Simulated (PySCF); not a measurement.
Consider `CC[C@@H](C)CF` (C5H11F). Non-hydrogen atoms are numbered in `[CH3:1][CH2:2][C@@H:3]([CH3:4])[CH2:5][F:6]`.

Energies: M06-2X/def2-TZVP (PySCF, density fitting, integration grid level 3) on GFN2-xTB structures. Zero-point and thermal terms (298.15 K, 1 bar) come from unscaled GFN2-xTB harmonic frequencies, with soft modes damped to free rotors in the entropy.

(1) Rank these bonds by dissociation enthalpy, weakest first.
A. C5–F6
B. C3–C4
C. C3–H
D. C4–H

Not ranked, since the method can't order them against a listed neighbour: C1–C2 (375 kJ/mol), C2–H (406 kJ/mol), C5–H (412 kJ/mol), C1–H (415 kJ/mol).

(2) For C3–H, what are ΔE (electronic) and ΔG(298 K) of the homolysis?

Answers

(1) B (368 kJ/mol), C (398 kJ/mol), D (419 kJ/mol), A (480 kJ/mol).

(2) ΔE = 430 and ΔG = 359 kJ/mol, beside ΔH = 398 kJ/mol. The radicals are `CC[C](C)CF` and H•.

Known limits: the order of C3–C4 and C1–C2, of C3–H and C2–H, of C2–H and C5–H, of C5–H and C1–H and of more pairs is undecided: the gaps lie inside the method's error (some 20 kJ/mol, one structure a species).

Cost: the PySCF run behind this (17 atoms in its input) needed 6.4 min of wall time on one thread of Arm Neoverse V2, with a peak memory of 0.96 GiB. The host was shared, so the time is rough.
